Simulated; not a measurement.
Reaction (substitution at a C–F bond): `OC1(F)C=C1` + NH₃ → `NC1(O)C=C1` + H–F

Computed with an electronic-structure code on PBE0-D4/def2-TZVP structures; ΔE is electronic, products minus reactants. CCSD(T)/CBS adds triple-zeta CCSD(T) − MP2 to the extrapolated MP2 energy (def2 sets, frozen cores). This one scheme is used for every species. One conformer a species, not always the lowest.

`OC1(F)C=C1`:

Cartesian coordinates in Å:
```
O -1.006 0.681 1.014
C -0.250 0.323 -0.075
F -0.405 1.290 -1.053
C -0.063 -1.057 -0.454
C 0.998 -0.420 -0.028
H -0.825 1.606 1.214
H -0.500 -1.972 -0.819
H 2.051 -0.451 0.201
```

NH₃:

Z-matrix (Å, degrees):
```
N
H 1 1.013
H 1 1.013 2 107.1
H 1 1.013 2 107.1 3 -114.5
```

`NC1(O)C=C1`:

```xyz
10

N     0.009   -1.356    0.308
C     0.001    0.079    0.236
O     0.065    0.599    1.532
C    -0.725    0.795   -0.825
C     0.575    0.900   -0.841
H    -0.126   -1.763   -0.607
H     0.893   -1.686    0.678
H    -0.475    0.018    2.080
H    -1.670    1.080   -1.263
H     1.451    1.335   -1.298
```

H–F:

```xyz
2

F     0.149   -0.378    0.215
H    -0.149    0.378   -0.215
```

```
     species  CCSD(T)/CBS(def2) energy (Eh)
`OC1(F)C=C1`                     -290.82723
         NH₃                      -56.50880
`NC1(O)C=C1`                     -246.94160
         H–F                     -100.39570
```

Question: Work out ΔE.

Answer: ΔE = (-246.94160) + (-100.39570) − (-290.82723) − (-56.50880) = -0.00127 Eh = -3.3 kJ/mol.

Question: What do rigid-rotor, harmonic-oscillator terms from PBE0-D4/def2-TZVP frequencies (298.15 K, 1 bar) make of the CCSD(T)/CBS value? (An estimate is asked.)

Answer: Computed: ΔZPE = +0.2 kJ/mol, ΔH = -3.3 kJ/mol, ΔS = -13 J/(mol·K), ΔG = +0.6 kJ/mol.

Largest T1 diagnostic among the species: 0.011.

From BLYP to BHLYP (50 % exact exchange), in def2-TZVPP and without D4, ΔE moves by −4.4 kJ/mol. In def2-TZVPP, CCSD(T) changes the Hartree–Fock value by −18.9 kJ/mol (the triples alone add −1.9 kJ/mol) and MP2 changes it by −26.5 kJ/mol.

Wall times of runs on species here (2 to 10 atoms): PBE0-D4/def2-TZVPP single point (4 runs), 0.15 to 2.9 s each; PBE0-D4/def2-TZVP relaxation (4 runs), 0.76 to 26 s each; CCSD(T)/def2-TZVPP single point (4 runs), 0.25 s to 2 min each; PBE0-D4/def2-TZVP vibrational analysis (4 runs), 1.2 s to 2.4 min each. They ran on 2 threads of various AMD EPYC and Arm Neoverse processors (where recorded). Some hosts were shared with other jobs. The program was a development build.
